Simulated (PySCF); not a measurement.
Species: 1,1,1,2-tetrachloroethane, C2H2Cl4.
SMILES with atom numbers: `[Cl:1][CH2:2][C:3]([Cl:4])([Cl:5])[Cl:6]` (hydrogens: H7, H8 on C2)

All values: CAM-B3LYP/def2-SVPD (PySCF, non-relativistic), on one gas-phase PBE0-D3(BJ)/def2-SVP geometry that isn't relaxed in the solvent. The solvent is an IEF-PCM continuum (Bondi radii, 1.10 Å for H, scaled by 1.2), and excitations are vertical TDDFT with non-equilibrium linear response and a frozen core. Specific hydrogen bonds and non-electrostatic terms are outside this model.

Gas-phase singlets (H = HOMO, L = LUMO):

```
state  E (eV)  λ (nm)      f  leading configuration
   S1   6.550     189  0.000                H→L 62%
   S2   6.906     180  0.010              H-1→L 39%
   S3   6.953     178  0.015              H-3→L 70%
   S4   7.142     174  0.005              H→L+1 64%
   S5   7.148     173  0.007              H-5→L 30%
```

Give the list for cyclohexane (ε = 2.017), n² = 2.04.

```csv
state,E (eV),λ (nm),f,leading configuration,change by rank (eV)
S1,6.570,189,0.000,H→L 60%,+0.020
S2,6.912,179,0.013,H-1→L 39%,+0.006
S3,6.958,178,0.020,H-3→L 72%,+0.005
S4,7.157,173,0.008,H-5→L 30%,+0.015
S5,7.165,173,0.006,H→L+1 62%,+0.017
```

What are the lowest 5 singlets in chloroform (ε = 4.711)?

```tsv
state	E (eV)	λ (nm)	f	leading configuration	change by rank (eV)
S1	6.588	188	0.000	H→L 58%	+0.038
S2	6.922	179	0.013	H-1→L 39%	+0.016
S3	6.974	178	0.020	H-3→L 73%	+0.021
S4	7.171	173	0.008	H-5→L 30%	+0.029
S5	7.188	172	0.006	H→L+1 62%	+0.040
```

How do the frontier levels move from gas to chloroform?

| orbital | gas (eV) | solvent (eV) | change (eV) | Löwdin shares, gas | Löwdin shares, solvent |
| --- | --- | --- | --- | --- | --- |
| LUMO+2 | 0.93 | 1.03 | +0.10 | Cl5 30 %, Cl4 30 %, C3 26 %, Cl6 4 % | Cl5 32 %, Cl4 31 %, C3 26 % |
| LUMO+1 | 0.45 | 0.54 | +0.09 | Cl6 25 %, Cl1 21 %, C3 21 %, Cl4 11 % | Cl6 27 %, Cl1 22 %, C3 20 %, Cl4 10 % |
| LUMO | 0.06 | 0.15 | +0.09 | Cl6 31 %, C3 23 %, Cl5 22 %, Cl4 22 % | Cl6 29 %, Cl4 23 %, Cl5 23 %, C3 23 % |
| HOMO | -10.33 | -10.29 | +0.04 | Cl1 28 %, Cl4 25 %, Cl5 25 %, Cl6 15 % | Cl1 32 %, Cl4 23 %, Cl5 23 %, Cl6 14 % |
| HOMO-1 | -10.50 | -10.45 | +0.05 | Cl1 55 %, Cl6 16 %, Cl5 9 %, Cl4 9 % | Cl1 54 %, Cl6 17 %, Cl5 8 %, Cl4 8 % |
| HOMO-2 | -10.54 | -10.49 | +0.05 | Cl1 48 %, Cl4 14 %, Cl5 14 %, Cl6 14 % | Cl1 45 %, Cl6 17 %, Cl4 14 %, Cl5 14 % |
| HOMO-3 | -10.81 | -10.76 | +0.05 | Cl4 36 %, Cl5 36 %, Cl6 16 %, C2 4 % | Cl5 37 %, Cl4 37 %, Cl6 15 % |

The HOMO–LUMO gap goes from 10.39 to 10.44 eV.

Conformer computed: `[Cl:1][CH2:2][C:3]([Cl:4])([Cl:5])[Cl:6]`: Cl1–C2–C3–Cl4 -61°.

Cost: 3 timed runs behind this (TDDFT CAM-B3LYP/def2-SVPD; inputs of 8 atoms) took 18 s to 1.9 min of wall time each, on one thread of Intel Xeon Platinum 8488C (where recorded). Some hosts were shared, so the times are rough.
